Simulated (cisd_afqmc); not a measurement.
Input (AFQMC/CISD/cc-pVDZ; cisd_afqmc is a phaseless AFQMC code with CISD trial states that reads the integrals written by the unnamed code):

Unnamed-code input:
```python
import cisd_afqmc

open("ham.yaml", "w").write("""\
crystal:
  periodic: [false, false, false]
  atoms:
    - {symbol: C, position_ang: [-0.00000000, -0.00000000, -0.73509733]}
    - {symbol: C, position_ang: [0.00000000, 0.00000000, 0.47611056]}
    - {symbol: H, position_ang: [0.00000000, 0.00000000, 1.55392063]}
basis:
  gaussian:
    orbitals: cc-pVDZ
magnetization: {spin_polarized: true, initial_magnetization: 1}
correlation: {method: ccsd, electrons: outside_noble_gas, hamiltonian_folder: ham}
""")
rep = cisd_afqmc.dft("ham.yaml")
e_ccsd = rep["correlation"]["coupled_cluster"]["energy"]["hartree"]
out = cisd_afqmc.run("ham", e_ccsd, trial="CISD", walkers=2000, populations=1, threads=12, dt=0.005, steps=40, early=24, settle=10, least=100,
    cut=5e-5, rank_cut=2e-4, target=0.0004, seconds=1000, seed=4, memory=62639, gpu=True)
```

Output:

```
orbitals 31, occupied [5, 4], factors 166 of 310, rank of the doubles 146 of 238
E(HF) = -76.157170
E(CCSD) on the cut factors = -76.389356, shift to the whole factors -0.000010
Energy of the trial state on the determinant = -76.389302
  tau behind 7.2 of longer steps, mean of the populations' last blocks
   2.0  -76.40093
   4.0  -76.40075
   6.0  -76.40005
   8.0  -76.39996
  10.0  -76.40019
  12.0  -76.40025
  14.0  -76.40062
  16.0  -76.40073
  18.0  -76.40118
  20.0  -76.40078
  22.0  -76.40113
blocks 100 (0 outliers left out), error by blocks joined: 1: 0.00013, 2: 0.00015, 4: 0.00014, 8: 0.00014
E(AFQMC/CISD) = -76.40056 +/- 0.00015
```

The determinant is spin-contaminated: <S^2> is 1.15, 0.40 over the pure value.

The two halves of the walk average -76.40024 and -76.40089 Eh, farther apart than the printed bar allows, so the bar may be too narrow.
